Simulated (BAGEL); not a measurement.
**BH2Cl− (SMILES [BH2-]Cl) at UHF/3-21G (density fitting with qzvpp-jkfit)**

What is the vertical ionisation energy of BH2Cl− at UHF/3-21G (density fitting with qzvpp-jkfit)? 

The calculation is run with BAGEL 1.2.2.

6 further runs of the same task are left out: 3 that didn't finish, 3 set aside as unsound or not needed.

## 1. Starting point

The species is BH2Cl− (4 atoms), meant as a doublet with charge -1. As SMILES, `[BH2-]Cl`. The shape is that of a GFN2-xTB optimisation.

Bond lengths: B1–Cl2 1.923 Å, B1–H3 1.212 Å, B1–H4 1.212 Å. Angles: Cl2–B1–H3 107.8°, Cl2–B1–H4 107.8°, H3–B1–H4 115.8°.

## 2. The energy at UHF/3-21G (density fitting with qzvpp-jkfit)

The input, input.json:

```json
{ "bagel" : [

{
  "title" : "molecule",
  "basis" : "3-21g",
  "df_basis" : "qzvpp-jkfit",
  "angstrom" : "true",
  "geometry" : [
    { "atom" : "B", "xyz" : [   -0.072740,   -0.194320,   -0.337270 ] },
    { "atom" : "Cl", "xyz" : [    1.390160,    0.062360,    0.884750 ] },
    { "atom" : "H", "xyz" : [   -0.963970,   -0.752550,    0.264630 ] },
    { "atom" : "H", "xyz" : [   -0.353460,    0.884500,   -0.812110 ] }
  ]
},
{
  "title" : "uhf",
  "charge" : -1,
  "nopen" : 1
},
{
  "title" : "print",
  "file" : "orbitals.molden",
  "orbitals" : "true"
}

]}
```

Command:

```bash
BAGEL_NUM_THREADS=1 BAGEL input.json > input.out
```

The program printed:

```text
* using 1 threads per process

  ===============================================================
  ===============================================================

  *** Geometry ***

  { "atom" : "B", "xyz" : [     -0.137459,     -0.367212,     -0.637348 ] },
  { "atom" : "Cl", "xyz" : [      2.627022,      0.117843,      1.671935 ] },
  { "atom" : "H", "xyz" : [     -1.821639,     -1.422113,      0.500078 ] },
  { "atom" : "H", "xyz" : [     -0.667943,      1.671463,     -1.534665 ] },

  Number of auxiliary basis functions:      239

  Since a DF basis is specified, we compute 2- and 3-index integrals:
    o Being stored without compression. Storage requirement is 0.001 GB

  Number of basis functions:       26
  Number of electrons      :       24

    * METHOD: MOLECULE                             0.03

  *** Open-shell HF ***

  === Nuclear Repulsion ===
    35.0185066225

      * DIIS with orbital gradients will be used.

  === UHF iteration (3-21g) ===
      0       -482.95622631          0.03152288           0.01
      1       -482.98968075          0.00997022           0.01
      2       -482.99343921          0.00343934           0.01
      3       -482.99406992          0.00148806           0.01
      4       -482.99427112          0.00026571           0.01
      5       -482.99430447          0.00009464           0.01
      6       -482.99431449          0.00002279           0.01
      7       -482.99431626          0.00001146           0.01
      8       -482.99431691          0.00000320           0.01
      9       -482.99431693          0.00000071           0.01
     10       -482.99431693          0.00000027           0.01
     11       -482.99431693          0.00000012           0.01
     12       -482.99431693          0.00000003           0.01
     13       -482.99431693          0.00000001           0.01
     14       -482.99431693          0.00000000           0.01
    * SCF iteration converged.

    * S^2 (UHF) is 0.7559

    * Permanent dipole moment:
           (   -0.613060,    -0.149223,    -0.575116) a.u.

    * METHOD: UHF                                  0.13

    * METHOD: PRINT                                0.00

  ===============================================================
```

Wall time 0.32 s (1 thread of Arm Neoverse V2, shared host).

## 3. Singlet neutral BH2Cl at the same level

The input, calc.json:

```json
{ "bagel": [

{
  "title": "molecule",
  "basis": "3-21g",
  "df_basis": "qzvpp-jkfit",
  "angstrom": true,
  "geometry": [
    { "atom": "B", "xyz": [   -0.072740,   -0.194320,   -0.337270 ] },
    { "atom": "Cl", "xyz": [    1.390160,    0.062360,    0.884750 ] },
    { "atom": "H", "xyz": [   -0.963970,   -0.752550,    0.264630 ] },
    { "atom": "H", "xyz": [   -0.353460,    0.884500,   -0.812110 ] }
  ]
},
{
  "title": "hf"
},
{
  "title": "print",
  "file": "orbitals.molden",
  "orbitals": true
}

]}
```

Command:

```bash
BAGEL_NUM_THREADS=1 BAGEL calc.json > calc.out
```

The program printed:

```text
* using 1 threads per process

  ===============================================================
  ===============================================================

  *** Geometry ***

  { "atom" : "B", "xyz" : [     -0.137459,     -0.367212,     -0.637348 ] },
  { "atom" : "Cl", "xyz" : [      2.627022,      0.117843,      1.671935 ] },
  { "atom" : "H", "xyz" : [     -1.821639,     -1.422113,      0.500078 ] },
  { "atom" : "H", "xyz" : [     -0.667943,      1.671463,     -1.534665 ] },

  Number of auxiliary basis functions:      239

  Since a DF basis is specified, we compute 2- and 3-index integrals:
    o Being stored without compression. Storage requirement is 0.001 GB

  Number of basis functions:       26
  Number of electrons      :       24

    * METHOD: MOLECULE                             0.03

  *** RHF ***

  === Nuclear Repulsion ===
    35.0185066225

      * DIIS with orbital gradients will be used.

  === RHF iteration (3-21g) ===
      0       -482.92533676          0.01959144           0.00
      1       -482.96465066          0.00822776           0.00
      2       -482.97119294          0.00196182           0.00
      3       -482.97171498          0.00033264           0.00
      4       -482.97173633          0.00012203           0.00
      5       -482.97173986          0.00003918           0.00
      6       -482.97174025          0.00000891           0.00
      7       -482.97174026          0.00000119           0.00
      8       -482.97174026          0.00000037           0.00
      9       -482.97174026          0.00000016           0.00
     10       -482.97174026          0.00000007           0.00
     11       -482.97174026          0.00000001           0.00
     12       -482.97174026          0.00000000           0.00
    * SCF iteration converged.

    * Permanent dipole moment:
           (    0.663566,     0.315511,     0.857455) a.u.

    * METHOD: HF                                   0.08

    * METHOD: PRINT                                0.00

  ===============================================================
```

Wall time 0.28 s (1 thread of Arm Neoverse V2, shared host).

## 4. Outcome

At UHF/3-21G (density fitting with qzvpp-jkfit):

```
                                           quantity          value
                       doublet BH2Cl−: total energy  -482.99432 Eh
                               doublet BH2Cl−: ⟨S²⟩          0.756
                singlet neutral BH2Cl: total energy  -482.97174 Eh
               singlet neutral BH2Cl: dipole moment         2.87 D
                 singlet neutral BH2Cl: HOMO energy      -11.89 eV
                 singlet neutral BH2Cl: LUMO energy        0.37 eV
               singlet neutral BH2Cl: HOMO–LUMO gap       12.26 eV
vertical detachment energy (to the singlet neutral)       0.614 eV
```

In words: Removing an electron at fixed nuclei costs 0.61 eV (59.3 kJ/mol). Only the singlet of the ionised species was computed; a triplet could lie lower.
